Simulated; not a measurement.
`FC=C(F)F` + `CC` → `CC/C(F)=C\F` + H–F at 400 K and 1 bar (formal exchange of groups at a C–F bond).

Program: an electronic-structure code. Geometries: PBE0-D4/def2-TZVP. ΔE: electronic, gas phase. CCSD(T)/CBS is the MP2 limit (def2-TZVPP, def2-QZVPP) plus CCSD(T) − MP2 in def2-TZVPP, frozen cores. This one scheme is used for every species. One conformer a species, not always the lowest.

| species | CCSD(T)/CBS energy (Eh) | H − E (kJ/mol) | S (J/(mol·K)) |
| --- | --- | --- | --- |
| `FC=C(F)F` | -376.01861 | 99.6 | 313.2 |
| `CC` | -79.71954 | 213.5 | 244.3 |
| `CC/C(F)=C\F` | -355.36850 | 277.7 | 369.9 |
| H–F | -100.39570 | 36.5 | 182.2 |

H − E and S are ideal-gas, rigid-rotor, harmonic terms from PBE0-D4/def2-TZVP, for one conformer and one mirror image of each species. 1 Eh = 2625.50 kJ/mol, R = 8.31446 J/(mol·K).

By hand: ΔE, ΔH, ΔS and ΔG.

ΔE = (-355.36850) + (-100.39570) − (-376.01861) − (-79.71954) = -0.02605 Eh = -68.4 kJ/mol. Δ(H − E) = 277.7 + 36.5 − 99.6 − 213.5 = 1.1, so ΔH = -67.3 kJ/mol. ΔS = 369.9 + 182.2 − 313.2 − 244.3 = -5.4 J/(mol·K). ΔG = -67.3 − 400 × (-5.4)/1000 = -65.1 kJ/mol.

By hand: the equilibrium constant, and the temperature at which ΔG would vanish if ΔH and ΔS stayed fixed.

log₁₀ K = −ΔG/(RT ln 10) = 8.5. ΔG = 0 at ΔH/ΔS = 12463 K, far beyond where these terms or the molecules hold.

The number of gas molecules stays the same, so ΔS is small and ΔH decides. A doubt of 5 kJ/mol in ΔE shifts log₁₀ K by 0.7 here. Other conformers and mirror images would add mixing entropy, several J/(mol·K) or more a flexible species. These are equilibria of isolated gas molecules and say nothing of rates. Largest T1 diagnostic: 0.013 (customary marks: 0.02 for closed shells, 0.045 for open ones).

Wall-clock times of runs on species here (2 to 12 atoms): PBE0-D4/def2-TZVPP single point (4 runs), 0.15 to 3 s each on 2 to 4 threads; MP2/def2-QZVPP single point (2 runs), 7.5 to 29 s each on 2 to 4 threads; CCSD(T)/def2-TZVPP single point (4 runs), 0.25 s to 5.2 min each on 2 to 4 threads; CCSD(T)/def2-QZVPP single point (2 runs), 0.75 s to 4.8 min each on 2 threads. The processor was Arm Neoverse V1 (where recorded). Some hosts were shared, and the program was a development build.
